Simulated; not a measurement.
## Which isomer of CH7BO gives these data?

These gas-phase data were calculated for one isomer of CH7BO at PBE0-D4/def2-SVP (harmonic, unscaled wavenumbers; equilibrium rotational constants with average atomic masses):

| Quantity | Value |
| --- | --- |
| rotational constants | 24.49, 9.615, 7.923 GHz |
| all wavenumbers above 1500 cm⁻¹ | 3787, 3196, 3117, 2538, 2462, 2424, 1953, 1593 |

Candidates:

(1) `[BH3-]C[OH2+]`, a singlet
(2) `[BH3-][OH+]C`, a singlet

**Question.** Which structure fits?

**Answer.** Candidate (1). 2 modes lie between 2750 and 3290 cm⁻¹, one for each C–H bond, while (2) has 3.

The same quantities for all candidates:

```
     rotational constants (GHz)                     wavenumbers above 1500 cm⁻¹  E above the lowest, PBE0-D4/def2-SVP (kcal/mol)
(1)         24.49, 9.615, 7.923  3787, 3196, 3117, 2538, 2462, 2424, 1953, 1593                                             32.6
(2)         31.96, 8.591, 7.634        3858, 3215, 3178, 3071, 2565, 2531, 2446                                              0.0
```

Harmonic stretches to hydrogen usually lie a few per cent above observed fundamentals. Each candidate is one conformer. Programs: an electronic-structure code.

Timing: 4 timed runs behind this (inputs of 10 atoms) needed 11 to 57 s of wall time each, on 2 threads of Arm Neoverse V1. Launch command: `dft run input.yaml --threads 2 --pin off --max-ram 5220MiB --events-out events.jsonl --progress --plain --runs-dir runs`. The hosts were shared with other jobs. The program was a development build.
